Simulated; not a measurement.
## Worked example: the barrier

An elementary step of C2H3ClF2, singlet (C₂H₃ClF₂ (FCC(F)Cl) → C₂H₂F₂ (FC=CF) + HCl; bonds formed: Cl1–H8; bonds broken: Cl1–C2, C5–H8). “Start” is the structure reached by relaxing down from the saddle towards the reactants; PBE0-D4/def2-TZVP structures. The saddle:

```
8
angstrom
Cl -1.3921 -1.7623 0.2962
C -0.2201 0.3356 -0.6818
F 0.1991 -0.1831 -1.7811
H -1.1967 0.8062 -0.7154
C 0.6075 0.2951 0.4507
F 0.2944 1.1767 1.4255
H 1.6749 0.1394 0.3093
H 0.0330 -0.8076 0.6968
```

Computed with an electronic-structure code (basis: def2-TZVPP and def2-QZVPP); correlated methods freeze the cores.

Energies in eV:

| quantity | saddle | start |
| --- | --- | --- |
| Hartree–Fock, triple zeta (X = 3) | -20023.71606 | -20026.98953 |
| Hartree–Fock, quadruple zeta (X = 4) | -20024.41405 | -20027.66591 |
| MP2 correlation, X = 3 | -27.91686 | -27.76925 |
| MP2 correlation, X = 4 | -30.38989 | -30.23176 |
| CCSD(T) correlation, X = 3 | -29.91726 | -29.68230 |

Question: Work out the barrier at the basis limit: extrapolate Hartree–Fock as E(X) = E∞ + A exp(−7.88 √X) and the MP2 correlation as E(X) = E∞ + B X^−2.97 (the exponents that Neese and Valeev fitted for def2-TZVPP and QZVPP), then add CCSD(T) − MP2 in triple zeta.

Answer: Each step is linear, so take the differences first (saddle − start): Hartree–Fock 3.27347 (X = 3) and 3.25186 (X = 4); MP2 correlation -0.14761 and -0.15813; CCSD(T) correlation -0.23496.
Two points give E∞ = E(4) + w [E(4) − E(3)], with w = 1/(exp(7.88 (2 − √3)) − 1) = 0.1377 for Hartree–Fock and w = 1/((4/3)^2.97 − 1) = 0.7407 for the correlation.
Hartree–Fock: 3.25186 + 0.1377 × (-0.02161) = 3.2489 eV.
MP2 correlation: -0.15813 + 0.7407 × (-0.01052) = -0.1659 eV.
CCSD(T) − MP2: -0.23496 − (-0.14761) = -0.0874 eV.
Sum: 3.2489 + (-0.1659) + (-0.0874) = 2.9956 eV, or 69.08 kcal/mol. Plain CCSD(T) in triple zeta gives 3.0385 eV, so the larger basis shifts the result by -0.0429 eV.

The T1 diagnostic stays at or below 0.022.

For scale, one of the runs: CCSD(T)/def2-TZVPP, 208 basis functions (an equivalent command: `dft run in.yaml --threads 4`). Time: 86 s of wall clock on 4 CPU threads; the host was shared. Peak host memory: 3 GiB.
